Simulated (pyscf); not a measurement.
Optimised with ωB97X-D3(BJ)/def2-SVP in PySCF. MP2 and CC: frozen core, UHF for open shells. ΔMP2 is the change of the MP2 total energy from the triple- to the quadruple-zeta basis.

### Question
PBE/def2-TZVP puts the barrier of H₃O⁺ + H₂C=CH₂ -> H₃C–CH₂–OH₂⁺ (addition across a multiple bond or ene-type step; singlet surface; H–O broken, C–O, C–H formed) at -13.4 kcal/mol and the reaction energy at -36.8 kcal/mol, from the separated reactants. What do B3LYP-D3(BJ)/def2-TZVP, M06-2X/def2-TZVP, CCSD(T)/def2-TZVPP + ΔMP2(QZVPP) give on the same structures?

### Answer
B3LYP-D3(BJ): ΔE‡ = -13.8 kcal/mol, ΔE = -36.5 kcal/mol; M06-2X: ΔE‡ = -11.3 kcal/mol, ΔE = -37.2 kcal/mol; CCSD(T): ΔE‡ = -9.2 kcal/mol, ΔE = -34.6 kcal/mol. PBE's barrier lies among them. Its reaction energy lies among theirs. On the reactant side the descent ends in a bound adduct, 22.3 kcal/mol under the separated species and 8.0 kcal/mol under the saddle at ωB97X-D3(BJ)/def2-TZVP. On the product side the descent ends in a higher-lying geometry of the product, probably an eclipsed one and not a true minimum, 4.4 kcal/mol over the lowest minimum found and 20.9 kcal/mol under the saddle at ωB97X-D3(BJ). At PBE, B3LYP-D3(BJ), M06-2X, CCSD(T) the saddle lies under the separated reactants, which points to a path from their complex (located at ωB97X-D3(BJ) alone). At ωB97X-D3(BJ) the barrier from the zero used here is -14.3 kcal/mol. This is the saddle that the search found; another between the same sides may lie lower. The CCSD(T) − MP2 part came from the unnamed code, without density fitting, on the same reference.
